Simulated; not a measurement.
A set of related cells and their volume per atom.

Cell A: Zr (hcp, P6₃/mmc), 2 atoms in the cell, k-point mesh 24×24×12 on the run's own vectors.
```xyz
2
Lattice="3.2306 0.0000 0.0000 -1.6153 2.7978 0.0000 0.0000 0.0000 5.1778" Properties=species:S:1:pos:R:3 pbc="T T T"
Zr     0.0000     1.8652     1.2945
Zr     1.6153     0.9326     3.8834
```

Cell B: Zr (P6/mmm), 3 atoms in the cell; this is a structure built by hand that this text hasn't matched to a measured one, k-point mesh 20×18×18 on the run's own vectors.
```xyz
3
Lattice="0.0000 0.0000 3.1453 5.0469 0.0000 0.0000 -2.5234 4.3707 0.0000" Properties=species:S:1:pos:R:3 pbc="T T T"
Zr     0.0000     0.0000     0.0000
Zr     0.0000     2.9138     1.5726
Zr     2.5234     1.4569     1.5726
```

Cell C: Zr (bcc, Im-3m), 1 atom in the cell, k-point mesh 24×24×24 on the run's own vectors.
```
Zr
1.0
   -1.78890     1.78890     1.78890
    1.78890    -1.78890     1.78890
    1.78890     1.78890    -1.78890
Zr
1
Direct
  0.00000   0.00000   0.00000
```

Plane-wave PAW calculations with the program, its default PAW set. Each column's cells are at rest at that level. No structure search was made; lower ones may exist. The meshes named are those of the closing points.

Values (Å³):

```tsv
cell	PBE	r2SCAN (own geometry)
A	23.40	23.52
B	23.13	23.15
C	22.90	23.02
```

With PBE the value is lowest for C and highest for A. With r2SCAN (own geometry) the value is lowest for C and highest for A.
